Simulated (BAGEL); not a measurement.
# singlet CH5BN+, step by step

Aim: a single-point energy (singlet CH5BN+, HF/6-31G*), then the energy (doublet CH5BN, NEVPT2(3,3)/6-31G*), then the energy (doublet CH5BN, CASPT2(3,3)/6-31G*) of CH5BN. 

The results are computed with BAGEL 1.2.2.

3 further runs of the same task are left out: 3 set aside as unsound or not needed.

## Step 1: The molecule

The species is CH5BN+ (8 atoms), meant as a singlet with charge +1. SMILES of the parent species: `B[N]C`. One bond was lengthened or shortened from a relaxed shape. That shape belongs to the parent species and isn't relaxed for this state.

Bond lengths: B1–N2 1.332 Å, N2–C3 1.390 Å, B1–H4 1.210 Å, B1–H5 1.203 Å, C3–H6 1.260 Å, C3–H7 1.096 Å, C3–H8 1.102 Å. Angles: B1–N2–C3 164.6°, N2–B1–H4 118.7°, N2–B1–H5 121.1°, N2–C3–H6 112.2°, N2–C3–H7 112.2°, N2–C3–H8 109.0°, H4–B1–H5 120.3°, H6–C3–H7 109.2°, H6–C3–H8 107.0°, H7–C3–H8 107.0°.

## Step 2: A single-point energy at HF/6-31G(d) (density fitting with svp-jkfit, spherical functions) (run 1)

input.json reads:

```json
{ "bagel": [

{
  "title": "molecule",
  "basis": "6-31gs.json",
  "df_basis": "svp-jkfit",
  "geometry": [
    { "atom": "B", "xyz": [ -0.58297295,  2.04839509, -2.10757186 ] },
    { "atom": "N", "xyz": [  0.23414463,  0.49787480, -0.30042677 ] },
    { "atom": "C", "xyz": [  0.76534664, -1.60255578,  1.18395310 ] },
    { "atom": "H", "xyz": [ -1.78087034,  1.17194011, -3.84687579 ] },
    { "atom": "H", "xyz": [ -0.14663519,  4.27883883, -2.02555775 ] },
    { "atom": "H", "xyz": [ -0.18216960, -1.42674322,  3.36106689 ] },
    { "atom": "H", "xyz": [  2.79982579, -1.94705286,  1.35119386 ] },
    { "atom": "H", "xyz": [ -0.06726669, -3.28951430,  0.29124648 ] }
  ]
},
{ "title": "hf", "charge": 1 },
{ "title": "print", "file": "orbitals.molden", "orbitals": true }

]}
```

The basis set 6-31G* is read from a file made from the Basis Set Exchange's data (not shown).

Started as:

```
$ BAGEL_NUM_THREADS=1 BAGEL input.json > input.out
```

The program printed:

```text
* using 1 threads per process

  ===============================================================
  ===============================================================

  *** Geometry ***

  { "atom" : "B", "xyz" : [     -0.582973,      2.048395,     -2.107572 ] },
  { "atom" : "N", "xyz" : [      0.234145,      0.497875,     -0.300427 ] },
  { "atom" : "C", "xyz" : [      0.765347,     -1.602556,      1.183953 ] },
  { "atom" : "H", "xyz" : [     -1.780870,      1.171940,     -3.846876 ] },
  { "atom" : "H", "xyz" : [     -0.146635,      4.278839,     -2.025558 ] },
  { "atom" : "H", "xyz" : [     -0.182170,     -1.426743,      3.361067 ] },
  { "atom" : "H", "xyz" : [      2.799826,     -1.947053,      1.351194 ] },
  { "atom" : "H", "xyz" : [     -0.067267,     -3.289514,      0.291246 ] },

  Number of auxiliary basis functions:      317

  Since a DF basis is specified, we compute 2- and 3-index integrals:
    o Being stored without compression. Storage requirement is 0.007 GB

  Number of basis functions:       52
  Number of electrons      :       23

    * METHOD: MOLECULE                             0.08

  *** RHF ***

  === Nuclear Repulsion ===
    63.2986342129

      * DIIS with orbital gradients will be used.

  === RHF iteration (6-31gs.json) ===
      0       -119.38992729          0.02259182           0.01
      1       -119.46905622          0.01485056           0.01
      2       -119.50405345          0.00422957           0.01
      3       -119.51082888          0.00139333           0.01
      4       -119.51195221          0.00055352           0.01
      5       -119.51211264          0.00010963           0.01
      6       -119.51211695          0.00003119           0.01
      7       -119.51211757          0.00001557           0.01
      8       -119.51211782          0.00001122           0.01
      9       -119.51211797          0.00000924           0.01
     10       -119.51211815          0.00000683           0.01
     11       -119.51211831          0.00000310           0.01
     12       -119.51211834          0.00000113           0.01
     13       -119.51211834          0.00000055           0.01
     14       -119.51211834          0.00000026           0.01
     15       -119.51211834          0.00000012           0.01
     16       -119.51211834          0.00000006           0.01
     17       -119.51211834          0.00000005           0.01
     18       -119.51211834          0.00000004           0.01
     19       -119.51211834          0.00000003           0.01
     20       -119.51211834          0.00000002           0.01
     21       -119.51211834          0.00000001           0.01
     22       -119.51211834          0.00000001           0.01
    * SCF iteration converged.

    * Permanent dipole moment:
           (    0.083210,     0.158949,     0.060506) a.u.

    * METHOD: HF                                   0.32

    * METHOD: PRINT                                0.01

  ===============================================================
```

It took 0.52 s on 1 thread of Arm Neoverse V1, shared host; peak memory 0.14 GiB.

## Step 3: Doublet neutral CH5BN: the energy at NEVPT2(3,3)/6-31G(d) (density fitting with svp-jkfit, spherical functions) (run 2)

input.json reads:

```json
{ "bagel" : [

{
  "title" : "molecule",
  "basis" : "6-31gs.json",
  "df_basis" : "svp-jkfit",
  "geometry" : [
    { "atom" : "B", "xyz" : [ -0.58297295,  2.04839509, -2.10757186 ] },
    { "atom" : "N", "xyz" : [  0.23414463,  0.49787480, -0.30042677 ] },
    { "atom" : "C", "xyz" : [  0.76534664, -1.60255578,  1.18395310 ] },
    { "atom" : "H", "xyz" : [ -1.78087034,  1.17194011, -3.84687579 ] },
    { "atom" : "H", "xyz" : [ -0.14663519,  4.27883883, -2.02555775 ] },
    { "atom" : "H", "xyz" : [ -0.18216960, -1.42674322,  3.36106689 ] },
    { "atom" : "H", "xyz" : [  2.79982579, -1.94705286,  1.35119386 ] },
    { "atom" : "H", "xyz" : [ -0.06726669, -3.28951430,  0.29124648 ] }
  ]
},
{
  "title" : "hf",
  "charge" : 1
},
{
  "title" : "casscf",
  "nstate" : 1,
  "nact" : 3,
  "nclosed" : 10,
  "nspin" : 1,
  "active" : [8, 12, 14],
  "maxiter" : 200,
  "natocc" : true
},
{
  "title" : "nevpt2",
  "nstate" : 1,
  "nact" : 3,
  "nclosed" : 10,
  "nspin" : 1,
  "active" : [8, 12, 14],
  "maxiter" : 200,
  "natocc" : true,
  "ncore" : 3
},
{
  "title" : "print",
  "file" : "orbitals.molden",
  "orbitals" : true
}

]}
```

The basis set 6-31G* is read from a file made from the Basis Set Exchange's data (not shown).

Started as:

```
$ BAGEL_NUM_THREADS=1 BAGEL input.json > input.out
```

The program printed:

```text
* using 1 threads per process

  ===============================================================
  ===============================================================

  *** Geometry ***

  { "atom" : "B", "xyz" : [     -0.582973,      2.048395,     -2.107572 ] },
  { "atom" : "N", "xyz" : [      0.234145,      0.497875,     -0.300427 ] },
  { "atom" : "C", "xyz" : [      0.765347,     -1.602556,      1.183953 ] },
[... 4 lines of this table left out ...]
  { "atom" : "H", "xyz" : [     -0.067267,     -3.289514,      0.291246 ] },

  Number of auxiliary basis functions:      317

  Since a DF basis is specified, we compute 2- and 3-index integrals:
    o Being stored without compression. Storage requirement is 0.007 GB

[... 18 lines left out ...]
    * SCF iteration converged.
[... 1 line left out ...]
    * Permanent dipole moment:
[... 28 lines left out ...]
    * Second-order optimization converged. *
[... 5 lines left out ...]
      0  0      -119.85523162     5.74e-02      0.00
      1  0      -119.87651974     1.86e-03      0.00
      2  0      -119.87654441     9.34e-05      0.00
[... 4 lines of this table left out ...]
      7  0 *    -119.87654451     5.55e-16      0.00

     * ci vector, state   0, <S^2> = 0.7500
       2a.     0.9923975032
       .a2     0.1215516638

    * METHOD: CASSCF                               0.88

    * freezing 3 orbitals

  === DF-NEVPT2 calculation ===

    * 3-index integral transformation done
    * assembly done

      NEVPT2 correlation energy:   -0.3255632369      0.05

          (+0)     -0.2180954430
          (+0)'    -0.0248774428
          (+1)     -0.0195607018
          (+1)'    -0.0002048453
          (+2)     -0.0002477298
          (-1)     -0.0568111946
          (-1)'    -0.0004994623
          (-2)     -0.0052664172

      NEVPT2 total energy:       -120.2021077486

    * METHOD: NEVPT2                               0.08

    * METHOD: PRINT                                0.01

  ===============================================================
```

Run time: 1.5 s. Hardware: 1 thread of Arm Neoverse V1, shared host; peak memory 0.14 GiB.

## Step 4: Doublet neutral CH5BN: a single-point energy at CASPT2(3,3)/6-31G(d) (density fitting with svp-jkfit, spherical functions) (run 3)

caspt2.json reads:

```json
{ "bagel" : [

{
  "title" : "molecule",
  "basis" : "6-31gs.json",
  "df_basis" : "svp-jkfit",
  "geometry" : [
    { "atom" : "B", "xyz" : [ -0.58297295,  2.04839509, -2.10757186 ] },
    { "atom" : "N", "xyz" : [  0.23414463,  0.49787480, -0.30042677 ] },
    { "atom" : "C", "xyz" : [  0.76534664, -1.60255578,  1.18395310 ] },
    { "atom" : "H", "xyz" : [ -1.78087034,  1.17194011, -3.84687579 ] },
    { "atom" : "H", "xyz" : [ -0.14663519,  4.27883883, -2.02555775 ] },
    { "atom" : "H", "xyz" : [ -0.18216960, -1.42674322,  3.36106689 ] },
    { "atom" : "H", "xyz" : [  2.79982579, -1.94705286,  1.35119386 ] },
    { "atom" : "H", "xyz" : [ -0.06726669, -3.28951430,  0.29124648 ] }
  ]
},
{ "title" : "hf", "charge" : 1 },
{ "title" : "casscf", "nstate" : 1, "nact" : 3, "nclosed" : 10, "nspin" : 1, "active" : [8, 12, 14], "maxiter" : 200, "natocc" : true },
{ "title" : "print", "file" : "orbitals.molden", "orbitals" : true },
{ "title" : "smith", "method" : "caspt2", "ms" : true, "xms" : true, "sssr" : true, "shift" : 0.2, "shift_imag" : true, "ncore" : 3 }

]}
```

The basis set 6-31G* is read from a file made from the Basis Set Exchange's data (not shown).

Started as:

```
$ BAGEL_NUM_THREADS=1 BAGEL caspt2.json > caspt2.out
```

The program printed:

```text
* using 1 threads per process

  ===============================================================
  ===============================================================

  *** Geometry ***

  { "atom" : "B", "xyz" : [     -0.582973,      2.048395,     -2.107572 ] },
  { "atom" : "N", "xyz" : [      0.234145,      0.497875,     -0.300427 ] },
  { "atom" : "C", "xyz" : [      0.765347,     -1.602556,      1.183953 ] },
[... 4 lines of this table left out ...]
  { "atom" : "H", "xyz" : [     -0.067267,     -3.289514,      0.291246 ] },

  Number of auxiliary basis functions:      317

  Since a DF basis is specified, we compute 2- and 3-index integrals:
    o Being stored without compression. Storage requirement is 0.007 GB

[... 18 lines left out ...]
    * SCF iteration converged.
[... 1 line left out ...]
    * Permanent dipole moment:
[... 28 lines left out ...]
    * Second-order optimization converged. *
[... 11 lines left out ...]
     * ci vector, state   0, <S^2> = 0.7500
[... 16 lines left out ...]
    * Zeroth order energy : state  0       -1.2698909332
[... 4 lines left out ...]
       #      aibj      arbs      arbi      airj      risj      airs      arst      rist         Etot      error   time
[... 10 lines left out ...]
      ------------------------------------------------------------------------------------------------------------------

    * CASPT2 energy : state  0     -120.2114738671
        w/o shift correction       -120.2095190349
        reference weight              0.8953518195

    * METHOD: SMITH                                0.21

  ===============================================================
```

Run time: 1.6 s. Hardware: 1 thread of Arm Neoverse V1, shared host; peak memory 0.14 GiB.

## Step 5: Outcome

| quantity | value |
| --- | --- |
| run 1, HF/6-31G*: total energy | -119.51212 Eh |
| run 1, HF/6-31G*: HOMO energy | -19.00 eV |
| run 1, HF/6-31G*: LUMO energy | -7.42 eV |
| run 1, HF/6-31G*: HOMO–LUMO gap | 11.57 eV |
| doublet neutral CH5BN, run 2: total energy | -120.20211 Eh |
| doublet neutral CH5BN, run 3: total energy | -120.21147 Eh |
